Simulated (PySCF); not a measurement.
3-chloro-1-butene, C4H7Cl, SMILES C=C[C@H](C)Cl, point group C1.

Level: B3LYP/pcSseg-1 in PySCF (density fitting, grid level 2); geometry and Hessian at that level, cubic constants and property derivatives from steps of ±0.6 along each species' dimensionless normal coordinates, second-order vibrational perturbation theory. The parent has the commonest isotopes.

Equilibrium geometry (Å):

| atom | x | y | z |
| --- | --- | --- | --- |
| C1 | 1.6645 | -0.4651 | -0.3766 |
| C2 | 0.9630 | 0.6230 | -0.0718 |
| C3 | -0.5007 | 0.6686 | 0.2482 |
| C4 | -1.2550 | -0.6472 | 0.2156 |
| Cl5 | -1.3022 | 1.8584 | -0.9328 |
| H6 | 1.2188 | -1.4550 | -0.4374 |
| H7 | 2.7310 | -0.3992 | -0.5771 |
| H8 | 1.4653 | 1.5891 | -0.0304 |
| H9 | -0.6414 | 1.1633 | 1.2135 |
| H10 | -1.1895 | -1.1197 | -0.7691 |
| H11 | -2.3106 | -0.4865 | 0.4498 |
| H12 | -0.8386 | -1.3324 | 0.9640 |

Task: Give the equilibrium and ground-state rotational constants (MHz) of parent; ²H at 6.

Result: 
```tsv
species	Ae	Be	Ce	A0	B0	C0	Δ0 (u Å²)	harmonic ZPE (cm⁻¹)
parent	6323.9	2650.4	2053.4	6265.2	2631.5	2033.6	-24.200	21790
²H at 6	6260.2	2554.9	1999.5	6205	2536.7	1980.5	-25.493	21106
```

Δ0 = Ic − Ia − Ib from the ground-state constants.

Task: How is the parent's vibrational correction B0 − Be made up?

Result: 
```
axis  harmonic  Coriolis  cubic  total (MHz)
   a      13.3     -8.94  -63.1        -58.7
   b      3.35     -2.23    -20        -18.8
   c      1.37    -0.751  -20.4        -19.8
```

Task: And its quartic centrifugal distortion constants from the harmonic force field?

Result: Asymmetric top, A reduction, Ir representation: ΔJ = 0.812 kHz, ΔJK = -3.55 kHz, ΔK = 16.9 kHz, δJ = 0.147 kHz, δK = 0.64 kHz.

Task: Which nuclear quadrupole couplings χaa, χbb, χcc (MHz) does the parent show, at equilibrium and averaged?

Result: 35Cl at 5: -45.3, 21.9, 23.4 and -45.1, 21.8, 23.3.

A mode lies under 250 cm⁻¹, where this perturbation treatment is rough. Internal rotors are held in one well.

Timing: the PySCF run behind this (12 atoms in its input) took 20 min of wall time on one thread of AMD EPYC 9R45, with a peak memory of 0.75 GiB. The host was shared with other jobs, which can slow a run.
